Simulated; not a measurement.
Geometry (Å), basis aug-cc-pVDZ:
```xyz
8

C      1.14503    -0.38143     0.14741
C      0.03205     0.65711     0.11064
O     -1.23309    -0.12617    -0.21932
H     -1.79541     0.09448     0.52177
H      0.20752     1.23919    -0.81929
H      2.11943     0.13014     0.16693
H      1.09946    -1.00981     1.05045
H      1.17125    -1.09874    -0.71365
```

Output of a run of the program:

```
WARN dft: RAYON_NUM_THREADS=4 ignored (pool sized by the plan → 4); use --threads N
Functional definition: HF
integrals: 0.19 GiB planned
1114 factors; integrals over basis functions are off by at most 7.4e-4 eV
mean field: 0.31 GiB planned
mean field evaluation 1: about -4173.0837 eV, gradient 2.1e1 eV
mean field evaluation 2: about -4173.0841 eV, gradient 2.1e1 eV
mean field evaluation 4: about -4174.6525 eV, gradient 2.9e0 eV
mean field evaluation 8: about -4174.6939 eV, gradient 8.0e-3 eV
mean field evaluation 16: about -4174.6920 eV, gradient 2.6e-1 eV
mean field -4174.69386501 eV, -153.4171698298 hartree, gradient 1.5e-6 eV, S^2 0.000000; 0 other end points of the search recorded, 0 dependent functions left out
3 core orbitals not correlated
reference -4174.69386501 eV, -153.4171698298 hartree; 10, 10 occupied and 101, 101 virtual orbitals, 1114 factors
densities: 1.15 GiB planned
second order -14.37288973 eV of doubles, -0.00000000 eV of singles
coupled cluster: 0.70 GiB planned
cycle   1  -14.70574855 eV  change   -3.3e-1 eV  update   1.1e-1
cycle   2  -15.08273089 eV  change   -3.8e-1 eV  update   3.4e-2
cycle   3  -15.20403932 eV  change   -1.2e-1 eV  update   2.5e-2
cycle   4  -15.21452668 eV  change   -1.0e-2 eV  update   1.1e-2
cycle   5  -15.20688773 eV  change    7.6e-3 eV  update   9.2e-3
cycle   6  -15.20744431 eV  change   -5.6e-4 eV  update   5.6e-3
cycle   7  -15.20931560 eV  change   -1.9e-3 eV  update   2.8e-3
cycle   8  -15.20873433 eV  change    5.8e-4 eV  update   1.4e-3
cycle   9  -15.20899046 eV  change   -2.6e-4 eV  update   5.7e-4
cycle  10  -15.20950597 eV  change   -5.2e-4 eV  update   2.7e-4
cycle  11  -15.20926237 eV  change    2.4e-4 eV  update   1.2e-4
cycle  12  -15.20923962 eV  change    2.3e-5 eV  update   5.3e-5
cycle  13  -15.20927768 eV  change   -3.8e-5 eV  update   2.8e-5
cycle  14  -15.20927106 eV  change    6.6e-6 eV  update   1.5e-5
cycle  15  -15.20928018 eV  change   -9.1e-6 eV  update   9.5e-6
cycle  16  -15.20928401 eV  change   -3.8e-6 eV  update   5.2e-6
cycle  17  -15.20928265 eV  change    1.4e-6 eV  update   2.8e-6
cycle  18  -15.20928126 eV  change    1.4e-6 eV  update   1.6e-6
perturbative correction -0.53989558 eV, -0.0198407968 hartree
the calculation of the forces begins
Total energy: -4190.44304185 eV, -153.9959414036 hartree
Atom 0 at     1.145025    -0.381425     0.147412 Å, force     0.147404    -0.217542     0.130150 eV/Å
Atom 1 at     0.032048     0.657110     0.110644 Å, force    -0.251402     0.051165     0.059557 eV/Å
Atom 2 at    -1.233087    -0.126171    -0.219318 Å, force    -0.012239    -0.076730    -0.145604 eV/Å
Atom 3 at    -1.795411     0.094477     0.521774 Å, force    -0.178005     0.035281     0.179760 eV/Å
Atom 4 at     0.207524     1.239188    -0.819293 Å, force     0.034711     0.264166    -0.263531 eV/Å
Atom 5 at     2.119432     0.130140     0.166933 Å, force     0.386641     0.220809     0.024955 eV/Å
Atom 6 at     1.099459    -1.009812     1.050445 Å, force    -0.016615    -0.178285     0.305603 eV/Å
Atom 7 at     1.171250    -1.098737    -0.713649 Å, force    -0.110494    -0.098865    -0.290890 eV/Å
Dipole moment:     0.066844    -0.460583    -0.179178 e Å
```

**Question.** Write an input that produces this run.

**Answer.** One answer among several that fit: 
Input:
```yaml
crystal:
  periodic: [false, false, false]
  atoms:
    - {symbol: C, position_ang: [1.14502538, -0.38142530, 0.14741238]}
    - {symbol: C, position_ang: [0.03204805, 0.65710997, 0.11064372]}
    - {symbol: O, position_ang: [-1.23308689, -0.12617052, -0.21931843]}
    - {symbol: H, position_ang: [-1.79541147, 0.09447728, 0.52177410]}
    - {symbol: H, position_ang: [0.20752425, 1.23918759, -0.81929277]}
    - {symbol: H, position_ang: [2.11943237, 0.13014009, 0.16693320]}
    - {symbol: H, position_ang: [1.09945895, -1.00981192, 1.05044502]}
    - {symbol: H, position_ang: [1.17125044, -1.09873694, -0.71364874]}
basis:
  gaussian:
    orbitals: aug-cc-pVDZ
total_charge: -1
magnetization: {spin_polarized: false}
correlation: {method: ccsd_t, electrons: outside_noble_gas}
output: {forces: true}
```
